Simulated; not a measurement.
Input file:

```yaml
crystal:
  periodic: [false, false, false]
  atoms:
    - {symbol: Si, position_ang: [0.000000, -0.042283, 1.106932]}
    - {symbol: Si, position_ang: [0.000000, 0.087730, -1.206301]}
    - {symbol: H, position_ang: [1.209065, -0.747364, 1.613865]}
    - {symbol: H, position_ang: [0.000001, 1.352573, 1.617487]}
    - {symbol: H, position_ang: [-1.209066, -0.747363, 1.613865]}
    - {symbol: H, position_ang: [-0.000001, -1.124200, -2.076363]}
basis:
  gaussian: {orbitals: "6-31G*"}
magnetization: {spin_polarized: false, initial_magnetization: 4}
correlation: {method: sc_nevpt2, electrons: outside_noble_gas, active_space: {window: {electrons: 6, orbitals: 5}}}
scf: {lower_state_search: light}
output: {forces: true}
```

```sh
$ dft run in.yaml --threads 1 --pin off --events-out ev --progress --plain --max-ram 2393MiB
```

The program prints:

```
458 factors; integrals over basis functions are off by at most 1.1e-3 eV
mean field evaluation 1: about -15776.1818 eV, gradient 1.1e1 eV
mean field evaluation 2: about -15776.2399 eV, gradient 1.1e1 eV
mean field evaluation 4: about -15777.8627 eV, gradient 1.4e0 eV
mean field evaluation 8: about -15777.9244 eV, gradient 2.7e-1 eV
mean field evaluation 16: about -15775.9995 eV, gradient 7.8e0 eV
mean field evaluation 32: about -15776.9225 eV, gradient 5.6e0 eV
mean field -15777.92794327 eV, -579.8281572516 hartree, gradient 5.2e-6 eV, S^2 6.000000; 4 other end points of the search recorded, 0 dependent functions left out
reference -15777.92794327 eV, -579.8281572516 hartree; 18, 14 occupied and 28, 32 virtual orbitals, 458 factors
state -15777.92794327 eV, -579.8281572516 hartree
state -15777.92794327 eV, -579.8281572516 hartree; corrected -15781.40621726 eV, -579.9559814631 hartree
WARN: 1 active orbitals are nearly empty or full. The corrections depend on them more than the energy does, and are more stable in an active space without them
the calculation of the forces begins
Error: an active orbital is full or empty, and SC-NEVPT2 has no forces then: leave it out of the active space
```

The run gave no result to rely on (stopped by an error).

Ran on 1 thread of Arm Neoverse V1, shared host: 1.8 s wall, 0.08 GiB peak host memory.
